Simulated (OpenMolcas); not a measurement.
# B2 (SMILES B#B): a chain of runs

We compute a series of 16 runs (UHF/ANO-L-MB, CASSCF(6,8)/ANO-L-VDZP, CASPT2(6,8)/ANO-L-VDZP, MC-PDFT[tBLYP](6,8)/ANO-L-VDZP, CASPT2[IPEA 0](6,8)/ANO-L-VDZP, MC-PDFT[tLSDA](6,8)/ANO-L-VDZP, RASSCF(6,10)/ANO-L-VDZP, PC-NEVPT2(6,8)/ANO-L-VDZP, and more) of B2. 

Program for the calculation: OpenMolcas 26.06.

1 further run of the same task is left out (set aside as unsound or not needed).

### 1 The structure to begin with

The species is B2 (2 atoms), meant as a triplet with charge 0. SMILES: `B#B`. The shape is that of a GFN2-xTB optimisation.

Bond lengths: B1–B2 1.405 Å.

### 2 The energy at UHF/ANO-L-MB (run 1)

step1.inp reads:

```
&GATEWAY
BasisSet
B.ANO-L-MB....
B1 0.000000 0.000000 0.000000 angstrom
B2 0.000000 0.000000 1.405120 angstrom
End of Basis
&SEWARD
&SCF
UHF
Spin
3
PrOrbitals
0
```

Run with:

```bash
$ export MOLCAS_MEM=1860
$ pymolcas step1.inp > step1.log
```

Log (excerpt; [...] marks lines left out):

```text
--- Start Module: gateway ---
[...]
--- Stop Module: gateway /rc=_RC_ALL_IS_WELL_ ---
--- Start Module: seward ---
[...]
      Basis functions           10
--- Stop Module: seward /rc=_RC_ALL_IS_WELL_ ---
--- Start Module: scf ---
[...]
       Convergence after  17 Iterations
[...]
::    Total SCF energy                                -48.9173745137
[...]
      Total spin, S                                     1.0009088829
[...]
      Total electronic charge=   10.000000
      Total            charge=   -0.000000
[...]
      Dipole Moment (debye):
      Origin of the operator (angstrom)=    0.0000    0.0000    0.7026
                   X=  3.2957E-16               Y= -2.2030E-16               Z= -4.2912E-14           Total=  4.2914E-14
      Quadrupole Moment (debye*angstrom):
[...]
--- Stop Module: scf /rc=_RC_ALL_IS_WELL_ ---
[...]
```

Wall time 2.1 s (1 thread of Arm Neoverse V1, shared host); peak memory 0.37 GiB.

### 3 The vertical excitations at CASSCF(6,8)/ANO-L-VDZP (5 states averaged) (run 2)

step2.inp reads:

```
&GATEWAY
  BASISSET
  B.ANO-L-MB....
  B1 0.000000 0.000000 0.000000 angstrom
  B2 0.000000 0.000000 1.405120 angstrom
  End of Basis

&SEWARD

&RASSCF
  FILEORB
  $CurrDir/step1.UnaOrb
  SPIN
  3
  NACTEL
  6 0 0
  INACTIVE
  2
  RAS2
  8
  CIROOT
  5 5 1
  ORBLISTING
  Nothing
>>> COPY $Project.RunFile RUNFIL1
>>> COPY $Project.RasOrb INPORB

&GATEWAY
  BASISSET
  B.ANO-L-VDZP....
  B1 0.000000 0.000000 0.000000 angstrom
  B2 0.000000 0.000000 1.405120 angstrom
  End of Basis

&SEWARD
>>> COPY $Project.RunFile RUNFIL2

&EXPBAS

&RASSCF
  FILEORB
  $Project.ExpOrb
  SPIN
  3
  NACTEL
  6 0 0
  INACTIVE
  2
  RAS2
  8
  CIROOT
  5 5 1
  ORBLISTING
  NoCore
  ORBAPPEAR
  Compact
```

Run with:

```bash
$ export MOLCAS_MEM=1860
$ pymolcas step2.inp > step2.log
```

Log:

```text
--- Start Module: gateway ---

                                              &GATEWAY

                       available to each process: 1.9 GB of memory, 1 thread

++    Symmetry information:
      ---------------------

                    Character Table for C1

                             E
                    a        1  x, y, xy, Rz, z, xz, Ry, yz, Rx, I
--

++    Basis set information:
      ----------------------

      Basis set label: B.ANO-L...2S1P.

      Electronic valence basis set:
      ------------------
      Associated Effective Charge   5.000000 au
      Associated Actual Charge      5.000000 au
      Nuclear Model: Point charge

      Shell  nPrim  nBasis  Cartesian Spherical Contaminant
         s      14       2        X
         p       9       1        X
--

++    Molecular structure info:
      -------------------------

                    ************************************************
                    **** Cartesian Coordinates / bohr, angstrom ****
                    ************************************************

     Center  Label                x              y              z                     x              y              z
        1      B1               0.000000       0.000000       0.000000              0.000000       0.000000       0.000000
        2      B2               0.000000       0.000000       2.655292              0.000000       0.000000       1.405120
--

            Nuclear Potential Energy              9.41516046 au

--- Stop Module: gateway /rc=_RC_ALL_IS_WELL_ ---

--- Start Module: seward ---

                                              &SEWARD

                       available to each process: 1.9 GB of memory, 1 thread

               SEWARD will generate:
                  Multipole Moment integrals up to order  2
                  Kinetic Energy integrals
                  Nuclear Attraction integrals (point charge)
                  One-Electron Hamiltonian integrals
                  Velocity integrals
                  Orbital angular momentum around (  0.0000   0.0000   1.3276 )
                  Velocity quadrupole around (  0.0000   0.0000   1.3276 )
                  Two-Electron Repulsion integrals

                   Integrals are discarded if absolute value <: 1.00E-14
                   Integral cutoff threshold is set to       <: 1.00E-16

            Nuclear Potential Energy              9.41516046 au

      Basis set specifications :
      Symmetry species         a
      Basis functions           10

--- Stop Module: seward /rc=_RC_ALL_IS_WELL_ ---

--- Start Module: rasscf ---

                                              &RASSCF

                       available to each process: 1.9 GB of memory, 1 thread

      Header of the ONEINT file:
      --------------------------

      OrdInt status: non-squared

      Cartesian coordinates in angstrom:
      -----------------------------------------------------
      No.  Label        X            Y            Z
      -----------------------------------------------------
       1   B1         0.00000000   0.00000000   0.00000000
       2   B2         0.00000000   0.00000000   1.40512000
      -----------------------------------------------------
      Nuclear repulsion energy =    9.41516046

++    Wave function specifications:
      -----------------------------

      Number of closed shell electrons           4
      Number of electrons in active shells       6
      Max number of holes in RAS1 space          0
      Max nr of electrons in RAS3 space          0
      Number of inactive orbitals                2
      Number of active orbitals                  8
      Number of secondary orbitals               0
      Spin quantum number                      1.0
      State symmetry                             1
--

++    Orbital specifications:
      -----------------------

      Symmetry species                           1
                                                 a
      Frozen orbitals                            0
      Inactive orbitals                          2
      Active orbitals                            8
      RAS1 orbitals                              0
      RAS2 orbitals                              8
      RAS3 orbitals                              0
      Secondary orbitals                         0
      Deleted orbitals                           0
      Number of basis functions                 10
--

++    CI expansion specifications:
      ----------------------------

      Number of CSFs                          1512
      Number of determinants                  1960
      Number of root(s) required                 5
      Root chosen for geometry opt.              5
      CI roots used                              1     2     3     4     5
      weights                                0.200 0.200 0.200 0.200 0.200
      highest root included in the CI            5
      max. size of the explicit Hamiltonian    200
--

++    Optimization specifications:
      ----------------------------

      RASSCF algorithm: Conventional
      Maximum number of macro iterations       200
      Maximum number of SX iterations          100
      Threshold for RASSCF energy            1.000E-08
      Threshold for max MO rotation          1.000E-01
      Threshold for max BLB element          1.000E-04
      Level shift parameter                  5.000E-01
      Make Quasi-Newton update
--

      The MO-coefficients are taken from the file:
      step1.UnaOrb
      Title:UHF natural orbitals

      Total molecular charge    0.00

[... 14 lines left out ...]
      Convergence after  5 iterations
[... 10 lines left out ...]
      printout of CI-coefficients larger than  0.05 for root  1
[... 1 line left out ...]
      conf/sym  11111111     Coeff  Weight
[... 7 lines left out ...]
      energy=     -48.989290
[... 7 lines left out ...]
      printout of CI-coefficients larger than  0.05 for root  3
[... 1 line left out ...]
      conf/sym  11111111     Coeff  Weight
[... 7 lines left out ...]
      energy=     -48.987261
[... 7 lines left out ...]
      printout of CI-coefficients larger than  0.05 for root  5
[... 1 line left out ...]
      conf/sym  11111111     Coeff  Weight
[... 9 lines left out ...]
      Natural orbitals and occupation numbers for root  2
[... 5 lines left out ...]
      Natural orbitals and occupation numbers for root  4
[... 6 lines left out ...]
      *                                                    Final results                                                     *
[... 6 lines left out ...]
      RASSCF energy for state  5                    -48.98726070
[... 12 lines left out ...]
::    RASSCF root number  1 Total energy:    -49.04442963
[... 1 line left out ...]
::    RASSCF root number  3 Total energy:    -48.98929045
[... 1 line left out ...]
::    RASSCF root number  5 Total energy:    -48.98726070
[... 29 lines left out ...]
      Dipole Moment (debye):
[... 88 lines left out ...]
      Dipole Moment (debye):
[... 88 lines left out ...]
      Dipole Moment (debye):
[... 88 lines left out ...]
      Dipole Moment (debye):
[... 88 lines left out ...]
      Dipole Moment (debye):
[... 61 lines left out ...]
      Natural orbitals for root   2 are written to the RASORB.2 file
[... 1 line left out ...]
      Natural orbitals for root   4 are written to the RASORB.4 file
[... 1 line left out ...]
      Spin density orbitals for root   1 are written to the SPDORB.1 file
[... 1 line left out ...]
      Spin density orbitals for root   3 are written to the SPDORB.3 file
[... 1 line left out ...]
      Spin density orbitals for root   5 are written to the SPDORB.5 file
[... 164 lines left out ...]
      weights                                0.200 0.200 0.200 0.200 0.200
[... 37 lines left out ...]
      Convergence after 11 iterations
[... 10 lines left out ...]
      printout of CI-coefficients larger than  0.05 for root  1
[... 1 line left out ...]
      conf/sym  11111111     Coeff  Weight
[... 7 lines left out ...]
      energy=     -49.123365
[... 7 lines left out ...]
      printout of CI-coefficients larger than  0.05 for root  3
[... 1 line left out ...]
      conf/sym  11111111     Coeff  Weight
[... 7 lines left out ...]
      energy=     -49.120516
[... 7 lines left out ...]
      printout of CI-coefficients larger than  0.05 for root  5
[... 1 line left out ...]
      conf/sym  11111111     Coeff  Weight
[... 9 lines left out ...]
      Natural orbitals and occupation numbers for root  2
[... 5 lines left out ...]
      Natural orbitals and occupation numbers for root  4
[... 6 lines left out ...]
      *                                                    Final results                                                     *
[... 6 lines left out ...]
      RASSCF energy for state  5                    -49.12051621
[... 12 lines left out ...]
::    RASSCF root number  1 Total energy:    -49.18060347
[... 1 line left out ...]
::    RASSCF root number  3 Total energy:    -49.12336460
[... 1 line left out ...]
::    RASSCF root number  5 Total energy:    -49.12051621
[... 48 lines left out ...]
      Dipole Moment (debye):
[... 94 lines left out ...]
      Dipole Moment (debye):
[... 94 lines left out ...]
      Dipole Moment (debye):
[... 61 lines left out ...]
--

      Von Neumann Entropy (Root   4) =  1.86589

      Mulliken population analysis for root number:  4
      -----------------------------------------------

++    Molecular charges:
      ------------------

      Mulliken charges per centre and basis function type
      ---------------------------------------------------

                B1      B2
      1s       1.9998  1.9998
      2s       1.4164  1.4164
      2px      0.4206  0.4206
[... 13 lines of this table left out ...]
      N-E     -0.0000  0.0000

      Total electronic charge=   10.000000

      Total            charge=   -0.000000
--

      Expectation values of various properties for root number:  4
      -----------------------------------------------------------

++    Molecular properties:
      ---------------------

      Charge (e):
                      =   -0.0000
      Dipole Moment (debye):
      Origin of the operator (angstrom)=    0.0000    0.0000    0.7026
                   X= -3.8291E-10               Y=  1.6750E-10               Z=  4.8079E-06           Total=  4.8079E-06
      Quadrupole Moment (debye*angstrom):
      Origin of the operator (angstrom)=    0.0000    0.0000    0.7026
                  XX= -1.2788E+01              XY=  8.5184E-01              XZ= -3.8504E-07              YY= -1.1147E+01
                  YZ=  2.2679E-07              ZZ= -1.6758E+01
      In traceless form (debye*angstrom)
                  XX=  1.1645E+00              XY=  1.2778E+00              XZ= -5.7757E-07              YY=  3.6264E+00
                  YZ=  3.4019E-07              ZZ= -4.7909E+00
--

      Mulliken spin population analysis for root number:  4
      ---------------------------------------------------

++    Molecular charges:
      ------------------

      Mulliken spin population per centre and basis function type
      ---------------------------------------------------

                B1      B2
      1s       0.0000  0.0000
      2s       0.1243  0.1243
      2px      0.3885  0.3885
[... 11 lines of this table left out ...]
      Total    1.0000  1.0000

      Total electronic spin=    2.000000
--

      LoProp population analysis for root number:  4
      -----------------------------------------------

++    LoProp analysis:
      ----------------

++    Static properties:
      ------------------

      LoProp Charges per center

                   B1       B2
      Nuclear      5.0000   5.0000
      Electronic  -5.0000  -5.0000

      Total       -0.0000   0.0000
--

      Natural Bond Order analysis for root number:  4

++    Natural Bond Order analysis
      ---------------------------
      Based on LoProp computed density
      -------------------------------------------------------------------------------------
      Atom A       Atom B       Bond Order
      -------------------------------------------------------------------------------------
      NBO located      0.993 non-bonded electrons on atom B1
      NBO located      0.993 non-bonded electrons on atom B2
      The remaining    3.348 electrons are to be considered as diffuse
--

--

      Von Neumann Entropy (Root   5) =  1.86589

      Mulliken population analysis for root number:  5
      -----------------------------------------------

++    Molecular charges:
      ------------------

      Mulliken charges per centre and basis function type
      ---------------------------------------------------

                B1      B2
      1s       1.9998  1.9998
      2s       1.4164  1.4164
      2px      0.1613  0.1613
[... 13 lines of this table left out ...]
      N-E     -0.0000  0.0000

      Total electronic charge=   10.000000

      Total            charge=   -0.000000
--

      Expectation values of various properties for root number:  5
      -----------------------------------------------------------

++    Molecular properties:
      ---------------------

      Charge (e):
                      =   -0.0000
      Dipole Moment (debye):
      Origin of the operator (angstrom)=    0.0000    0.0000    0.7026
                   X= -1.0812E-10               Y= -1.7575E-10               Z=  4.6942E-06           Total=  4.6942E-06
      Quadrupole Moment (debye*angstrom):
      Origin of the operator (angstrom)=    0.0000    0.0000    0.7026
                  XX= -1.1147E+01              XY= -8.5184E-01              XZ=  5.3832E-08              YY= -1.2788E+01
                  YZ= -2.2613E-07              ZZ= -1.6758E+01
      In traceless form (debye*angstrom)
                  XX=  3.6264E+00              XY= -1.2778E+00              XZ=  8.0748E-08              YY=  1.1645E+00
                  YZ= -3.3919E-07              ZZ= -4.7909E+00
--

      Mulliken spin population analysis for root number:  5
      ---------------------------------------------------

++    Molecular charges:
      ------------------

      Mulliken spin population per centre and basis function type
      ---------------------------------------------------

                B1      B2
      1s       0.0000  0.0000
      2s       0.1243  0.1243
      2px      0.0701  0.0701
[... 11 lines of this table left out ...]
      Total    1.0000  1.0000

      Total electronic spin=    2.000000
--

      LoProp population analysis for root number:  5
      -----------------------------------------------

++    LoProp analysis:
      ----------------

++    Static properties:
      ------------------

      LoProp Charges per center

                   B1       B2
      Nuclear      5.0000   5.0000
      Electronic  -5.0000  -5.0000

      Total       -0.0000   0.0000
--

      Natural Bond Order analysis for root number:  5

++    Natural Bond Order analysis
      ---------------------------
      Based on LoProp computed density
      -------------------------------------------------------------------------------------
      Atom A       Atom B       Bond Order
      -------------------------------------------------------------------------------------
      NBO located      0.993 non-bonded electrons on atom B1
      NBO located      0.993 non-bonded electrons on atom B2
      The remaining    3.348 electrons are to be considered as diffuse
--

--

      Average orbitals are written to the RASORB file
      Natural orbitals for root   1 are written to the RASORB.1 file
      Natural orbitals for root   2 are written to the RASORB.2 file
      Natural orbitals for root   3 are written to the RASORB.3 file
      Natural orbitals for root   4 are written to the RASORB.4 file
      Natural orbitals for root   5 are written to the RASORB.5 file
      Spin density orbitals for root   1 are written to the SPDORB.1 file
      Spin density orbitals for root   2 are written to the SPDORB.2 file
      Spin density orbitals for root   3 are written to the SPDORB.3 file
      Spin density orbitals for root   4 are written to the SPDORB.4 file
      Spin density orbitals for root   5 are written to the SPDORB.5 file

--- Stop Module: rasscf /rc=_RC_ALL_IS_WELL_ ---
           step2.RasOrb step2.RasOrb.1 step2.RasOrb.2 step2.RasOrb.3 step2.RasOrb.4 step2.RasOrb.5 step2.rasscf.h5 step2.SpdOrb.1 step2.SpdOrb.2 step2.SpdOrb.3 step2.SpdOrb.4
           step2.SpdOrb.5 xmldump
--- Module rasscf spent 2 seconds ---

.##################.
.# Happy landing! #.
.##################.

    Timing: Wall=6.97 User=5.74 System=1.21
```

Run time: 7.5 s. Hardware: 1 thread of Arm Neoverse V1, shared host; peak memory 0.37 GiB.

The roots found:

| excited state | energy (eV) |
| --- | --- |
| 1 | 1.558 |
| 2 | 1.558 |
| 3 | 1.635 |
| 4 | 1.635 |

### 4 The vertical excitations at CASPT2(6,8)/ANO-L-VDZP (ipea shift 0.25 Eh, pt2 variant XMS, 5 states averaged) (run 3)

step3.input reads:

```
&gateway
 basisset
 B.ANO-L-VDZP....
 B1 0.000000 0.000000 0.000000 angstrom
 B2 0.000000 0.000000 1.405120 angstrom
 End of Basis

&seward

&rasscf
 fileorb
 $CurrDir/step2.RasOrb
 spin
 3
 nactel
 6 0 0
 inactive
 2
 ras2
 8
 ciroot
 5 5 1
 orblisting
 NoCore
 orbappear
 Compact

&caspt2
 xmultistate
 all
 ipea
 0.25
 imaginary
 0.1
```

Run with:

```bash
$ export MOLCAS_MEM=1860
$ pymolcas step3.input > step3.log
```

Log (excerpt; [...] marks lines left out):

```text
[...]
      Basis functions           28
[...]
      Number of active orbitals                  8
[...]
      Spin quantum number                      1.0
[...]
      Active orbitals                            8
[...]
      Number of CSFs                          1512
[...]
      Number of root(s) required                 5
[...]
      Convergence after  5 iterations
[...]
      printout of CI-coefficients larger than  0.05 for root  1
      energy=     -49.180603
      conf/sym  11111111     Coeff  Weight
            20  220u0u00  -0.86739 0.75237
            26  2udu000u   0.09113 0.00830
            32  202u0u00   0.40830 0.16671
            92  220000uu   0.06236 0.00389
            95  2ud00uu0  -0.09113 0.00830
           110  202000uu  -0.05637 0.00318
[...]
      Natural orbitals and occupation numbers for root  1
      sym 1:   1.971576   1.582066   0.392960   0.975479   0.011697   0.975479   0.045372   0.045372
      Natural orbitals and occupation numbers for root  2
      sym 1:   1.974034   1.010220   0.986420   0.958562   0.010012   0.958562   0.051095   0.051095
      Natural orbitals and occupation numbers for root  3
      sym 1:   1.974034   1.010220   0.986420   0.958562   0.010012   0.958562   0.051095   0.051095
      Natural orbitals and occupation numbers for root  4
      sym 1:   1.958193   1.740727   1.011202   0.972358   0.011677   0.191503   0.070092   0.044248
      Natural orbitals and occupation numbers for root  5
      sym 1:   1.958193   1.740727   1.011202   0.191503   0.011677   0.972358   0.044248   0.070092
      ************************************************************************************************************************
      *                                                    Final results                                                     *
[...]
::    RASSCF root number  1 Total energy:    -49.18060338
::    RASSCF root number  2 Total energy:    -49.12336481
[...]
      Dipole Moment (debye):
      Origin of the operator (angstrom)=    0.0000    0.0000    0.7026
                   X= -6.9022E-13               Y= -2.2032E-11               Z=  3.6670E-06           Total=  3.6670E-06
      Quadrupole Moment (debye*angstrom):
[...]
::    XMS-CASPT2 Root  2     Total energy:    -49.17562623
::    XMS-CASPT2 Root  3     Total energy:    -49.17562623
::    XMS-CASPT2 Root  4     Total energy:    -49.17055511
::    XMS-CASPT2 Root  5     Total energy:    -49.17043287
[...]
```

It took 7.8 s on 1 thread of Arm Neoverse V1, shared host; peak memory 0.37 GiB.

The roots found:

```
excited state  energy (eV)
            1        1.369
            2        1.369
            3        1.507
            4        1.511
```

Runs 4 to 15 aren't shown in full; the table further down has their settings and results.

(Continued in part 2 of 2.)
